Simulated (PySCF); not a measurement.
Consider `O=C(O)C(=O)O` (C2H2O4). Atom numbers as in the mapped SMILES `[O:1]=[C:2]([OH:3])[C:4](=[O:5])[OH:6]`.

Energies: ωB97X-D3(BJ)/ma-def2-TZVP (PySCF, density fitting, integration grid level 2) on PBE0-D3(BJ)/def2-SVP structures. The prefix ma- adds one diffuse s and one diffuse p function on all atoms but H. Zero-point and thermal terms (298.15 K, 1 bar) come from unscaled PBE0-D3(BJ)/def2-SVP harmonic frequencies, with soft modes damped to free rotors in the entropy.

(1) What are the vertical and the adiabatic ionisation energy for forming the radical cation?

(2) Where does the unpaired spin of the relaxed radical cation sit?

(3) How far is −ε(HOMO) from the vertical value by ΔSCF?

## Answers

(1) 11.03 eV vertical and 10.64 eV adiabatic, the latter with zero-point energy.

(2) O5 (carboxyl C=O oxygen) 0.46, O1 (carboxyl C=O oxygen) 0.46 (intrinsic atomic orbital populations).

(3) −ε(HOMO) = 10.86 eV, which is 0.17 eV below the ΔSCF value.

Cost: the PySCF run behind this (8 atoms in its input) took 13 min (wall time) on one thread of Intel Xeon Platinum 8175M, with a peak memory of 0.78 GiB. The host was shared with other jobs.
